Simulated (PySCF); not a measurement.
The vertical singlet excitations below were computed for one of the candidates. Theory: TDDFT B3LYP/def2-SVPD, vertical, gas phase, core orbitals frozen in the response (PySCF). Geometries: PBE0-D3(BJ)/def2-SVP, one conformer each.

| state | E (eV) | λ (nm) | f |
| --- | --- | --- | --- |
| S1 | 6.71 | 184.7 | 0.0065 |
| S2 | 6.99 | 177.3 | 0.0001 |
| S3 | 7.02 | 176.5 | 0.0050 |
| S4 | 7.14 | 173.7 | 0.0015 |
| S5 | 7.55 | 164.1 | 0.026 |
| S6 | 7.60 | 163.1 | 0.028 |

Question: Which candidate is it? All have the formula C4H7ClO.
A. `Cl[C@@H]1CCOC1`
B. `CO/C(C)=C/Cl`
C. `C(Cl)[C@@H]1OCC1`

Answer: A. Its S1, at 6.71 eV, is the highest among the candidates; the nearest of the others has S1 at 6.43 eV. S1 is HOMO→LUMO (98%). Löwdin shares by element: HOMO oxygen 60%, carbon 18% or more, hydrogen 6% or more (atoms not listed hold the other 16%); LUMO chlorine 43%, carbon 34% or more (atoms not listed hold the other 23%). At the same level the other candidates give, for their lowest levels:
- `ClC[C@H]1CCO1`: 6.43 eV (f 0.018); 6.88 eV (f 0.011); 7.21 eV (f 0.004); 7.32 eV (f 0.002); 7.36 eV (f 0.006); HOMO -7.37, LUMO 0.06 eV
- `CO/C(C)=C/Cl`: 5.64 eV (f 0.005); 5.80 eV (f 0.000); 6.27 eV (f 0.006); 6.35 eV (f 0.300); 6.77 eV (f 0.001); HOMO -6.27, LUMO 0.26 eV

Timing: 3 timed runs behind this (TDDFT B3LYP/def2-SVPD; inputs of 13 atoms) needed 22 to 57 s of wall time each, on one thread of Intel Xeon Platinum 8488C (where recorded). Some hosts were shared with other jobs.
